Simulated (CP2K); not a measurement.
# AlHCl2 (SMILES [Cl][AlH][Cl]) at PM6

Aim: the vertical ionisation energy of AlHCl2 at PM6, from 2 runs. 

Program for the calculation: CP2K 2026.2.

4 further runs of the same task are left out: 1 that didn't finish, 3 set aside as unsound or not needed.

### Step 1. The system as given

AlHCl2 has 4 atoms, charge 0, and is taken as a singlet. As SMILES, `[Cl][AlH][Cl]`. Geometry: a GFN2-xTB relaxation, a rough one for these elements and not checked as a minimum.

Bond lengths: Cl1–Al2 2.023 Å, Al2–Cl3 2.023 Å, Al2–H4 1.522 Å. Angles: Cl1–Al2–Cl3 124.1°, Cl1–Al2–H4 117.9°, Cl3–Al2–H4 118.0°.

### Step 2. Energy and gradient at PM6

The input, qs.inp:

```
&GLOBAL
   PROJECT qs
   RUN_TYPE ENERGY_FORCE
   PRINT_LEVEL MEDIUM
&END GLOBAL
&FORCE_EVAL
   METHOD QS
   &DFT
      CHARGE 0
      MULTIPLICITY 1
      # Quickstep
      &QS
         METHOD PM6
         EPS_DEFAULT 1.0E-10
         &SE
            &COULOMB
               CUTOFF [angstrom] 50
               RC_RANGE [angstrom] 0
            &END COULOMB
            &EXCHANGE
               CUTOFF [angstrom] 50
               RC_RANGE [angstrom] 0
            &END EXCHANGE
         &END SE
      &END QS
      # cluster boundary conditions
      &POISSON
         PERIODIC NONE
         POISSON_SOLVER ANALYTIC
      &END POISSON
      # self-consistent field
      &SCF
         SCF_GUESS ATOMIC
         EPS_SCF 1.0E-06
         MAX_SCF 150
         &DIAGONALIZATION
            ALGORITHM STANDARD
         &END DIAGONALIZATION
         &MIXING
            METHOD DIRECT_P_MIXING
            ALPHA 0.4
         &END MIXING
      &END SCF
      # extra output
      &PRINT
         &MOMENTS
            PERIODIC F
            REFERENCE COM
            MAX_MOMENT 1
         &END MOMENTS
         &MO ON
            ENERGIES T
            OCCUPATION_NUMBERS T
            NDIGITS 6
            &EACH
               QS_SCF 0
            &END EACH
            ADD_LAST NUMERIC
         &END MO
         &HIRSHFELD OFF
         &END HIRSHFELD
      &END PRINT
   &END DFT
   &SUBSYS
      &CELL
         ABC [angstrom] 10.5 10.6 10.4
         PERIODIC NONE
      &END CELL
      &COORD
         Cl    -1.235530     0.698500     1.381720
         Al     0.074290     0.053700    -0.018640
         Cl    -0.121060    -1.680270    -1.042320
         H      1.282300     0.928070    -0.320760
      &END COORD
      &TOPOLOGY
         &CENTER_COORDINATES
         &END CENTER_COORDINATES
      &END TOPOLOGY
   &END SUBSYS
   # extra output
   &PRINT
      &FORCES ON
      &END FORCES
   &END PRINT
&END FORCE_EVAL
```

Run with:

```
OMP_NUM_THREADS=1 cp2k.psmp qs.inp > qs.out
```

Standard output:

```text
CP2K| version string:                                       CP2K version 2026.2
[...]
 GLOBAL| Method name                                                        CP2K
[...]
 GLOBAL| Run type                                                   ENERGY_FORCE
[...]
                             - Atoms:                                          4
[...]
                             - Spherical basis functions:                     28
[...]
 Number of electrons:                                                         18
[...]
     1 P_Mix/Diag. 0.40E+00    0.0     0.70351725       -18.9799986910 -1.90E+01
[...]
    14 DIIS/Diag.  0.19E-06    0.0     0.00000046       -21.1744225597 -7.04E-12
  *** SCF run converged in    14 steps ***
  Core-core repulsion energy [eV]:                            514.41181131301175
  Core Hamiltonian energy [eV]:                              -922.38761855916516
  Two-electron integral energy [eV]:                         -336.41906593189867
  Electronic energy [eV]:                                   -1090.59715152511444
  Total energy [eV]:                                         -576.18534021210280
  Atomic reference energy [eV]:                               573.34835431755232
  Heat of formation [kcal/mol]:                               -65.42245410311268
[...]
 SE_DIPOLE| Moment [Debye]         -1.11581400      -0.80732334       0.27935040
 SE_DIPOLE| Derivative [a.u.]       0.00000000       0.00000000       0.00000000
 ENERGY| Total FORCE_EVAL ( QS ) energy [hartree]            -21.174422559670095
 FORCES| Atomic forces [hartree/bohr]
 FORCES|   Atom     x               y               z               |f|
 FORCES|      1 -2.17532870E-02  5.61544339E-03  1.98263597E-02   2.99636987E-02
 FORCES|      2  1.39097156E-02  1.00253034E-02 -3.50698752E-03   1.75010245E-02
 FORCES|      3 -6.79305776E-03 -2.62225423E-02 -1.26499211E-02   2.98962851E-02
 FORCES|      4  1.46366292E-02  1.05817955E-02 -3.66945113E-03   1.84301433E-02
 FORCES| Sum    -5.55111512E-17 -2.77555756E-17 -2.77555756E-17
 FORCES| Total atomic force                                       6.79869978E-17
[...]
```

Run time: 0.89 s. Hardware: 1 thread of Intel Xeon Platinum 8375C at 2.90GHz (Ice Lake), shared host; peak memory 0.19 GiB.

### Step 3. The doublet cation at the same level

The input, mol.inp:

```
&FORCE_EVAL
  METHOD Quickstep
  &DFT
    CHARGE 1
    MULTIPLICITY 2
    SPIN_POLARIZED T
    # Quickstep
    &QS
      METHOD PM6
      EPS_DEFAULT 1.0E-10
      &SE
        &COULOMB
          CUTOFF [angstrom] 50
          RC_RANGE [angstrom] 0
        &END COULOMB
        &EXCHANGE
          CUTOFF [angstrom] 50
          RC_RANGE [angstrom] 0
        &END EXCHANGE
      &END SE
    &END QS
    # cluster boundary conditions
    &POISSON
      PERIODIC NONE
      POISSON_SOLVER ANALYTIC
    &END POISSON
    # SCF settings
    &SCF
      SCF_GUESS ATOMIC
      EPS_SCF 1.0E-06
      MAX_SCF 100
      &DIAGONALIZATION
        ALGORITHM STANDARD
      &END DIAGONALIZATION
      &MIXING
        METHOD DIRECT_P_MIXING
        ALPHA 0.4
      &END MIXING
    &END SCF
    &PRINT
      &MOMENTS
        PERIODIC F
        REFERENCE COM
        MAX_MOMENT 1
      &END MOMENTS
      &MO ON
        ENERGIES T
        OCCUPATION_NUMBERS T
        NDIGITS 6
        &EACH
          QS_SCF 0
        &END EACH
        ADD_LAST NUMERIC
      &END MO
      &HIRSHFELD OFF
      &END HIRSHFELD
    &END PRINT
  &END DFT
  # structure
  &SUBSYS
    &CELL
      ABC [angstrom] 10.5 10.6 10.4
      PERIODIC NONE
    &END CELL
    &COORD
      Cl    -1.235530     0.698500     1.381720
      Al     0.074290     0.053700    -0.018640
      Cl    -0.121060    -1.680270    -1.042320
      H      1.282300     0.928070    -0.320760
    &END COORD
    &TOPOLOGY
      &CENTER_COORDINATES
      &END CENTER_COORDINATES
    &END TOPOLOGY
  &END SUBSYS
  # extra output
  &PRINT
    &FORCES ON
    &END FORCES
  &END PRINT
&END FORCE_EVAL

&GLOBAL
  PROJECT mol
  RUN_TYPE ENERGY_FORCE
  PRINT_LEVEL MEDIUM
&END GLOBAL
```

Run with:

```
OMP_NUM_THREADS=1 cp2k.psmp mol.inp > mol.out
```

Standard output:

```text
CP2K| version string:                                       CP2K version 2026.2
[...]
 GLOBAL| Method name                                                        CP2K
[...]
 GLOBAL| Run type                                                   ENERGY_FORCE
[...]
                             - Atoms:                                          4
[...]
                             - Spherical basis functions:                     28
[...]
 Number of electrons:                                                          9
[...]
     1 P_Mix/Diag. 0.40E+00    0.0     0.39541342       -20.5385443085 -2.05E+01
[...]
    25 DIIS/Diag.  0.13E-06    0.0     0.00000034       -20.7525094151  4.26E-12
  *** SCF run converged in    25 steps ***
  Core-core repulsion energy [eV]:                            514.41181131301175
  Core Hamiltonian energy [eV]:                              -874.38514454550386
  Two-electron integral energy [eV]:                         -409.46233289925669
  Electronic energy [eV]:                                   -1079.11631099513215
  Total energy [eV]:                                         -564.70449968212040
  Atomic reference energy [eV]:                               573.34835431755232
  Heat of formation [kcal/mol]:                               199.33203906540007
[...]
 SE_DIPOLE| Moment [Debye]         -1.55813237      -1.12609171       0.39089687
 SE_DIPOLE| Derivative [a.u.]       0.00000000       0.00000000       0.00000000
 ENERGY| Total FORCE_EVAL ( QS ) energy [hartree]            -20.752509415137844
 FORCES| Atomic forces [hartree/bohr]
 FORCES|   Atom     x               y               z               |f|
 FORCES|      1 -1.26302016E-02  1.17503525E-02  1.72291876E-02   2.43810927E-02
 FORCES|      2 -2.39262057E-02 -1.73459936E-02  5.96526631E-03   3.01484861E-02
 FORCES|      3  1.99696113E-03 -1.94121798E-02 -1.45465326E-02   2.43397245E-02
 FORCES|      4  3.45594462E-02  2.50078208E-02 -8.64792130E-03   4.35262331E-02
 FORCES| Sum    -2.77555756E-17  8.32667268E-17  2.98372438E-16
 FORCES| Total atomic force                                       3.11014198E-16
[...]
```

It took 0.91 s on 1 thread of Intel Xeon Platinum 8375C at 2.90GHz (Ice Lake), shared host; peak memory 0.19 GiB.

### Step 4. What came out

Level: PM6.

| quantity | value |
| --- | --- |
| singlet AlHCl2: total energy | -21.17442 Eh |
| singlet AlHCl2: dipole moment | 1.41 D |
| singlet AlHCl2: HOMO energy | -11.51 eV |
| singlet AlHCl2: heat of formation at this unrelaxed shape | -65.4 kcal/mol |
| singlet AlHCl2: largest force on an atom | 1.541 eV/Å |
| doublet cation: total energy | -20.75251 Eh |
| doublet cation: HOMO energy (highest over α and β) | -15.69 eV |
| doublet cation: heat of formation at this unrelaxed shape | 199.3 kcal/mol |
| doublet cation: largest force on an atom | 2.238 eV/Å |
| vertical ionisation energy (to the doublet cation) | 11.481 eV |

Removing an electron at fixed nuclei costs 11.48 eV (265 kcal/mol). The largest force (singlet AlHCl2) is 1.54 eV/Å: the shape isn't a stationary point for this species at this level.
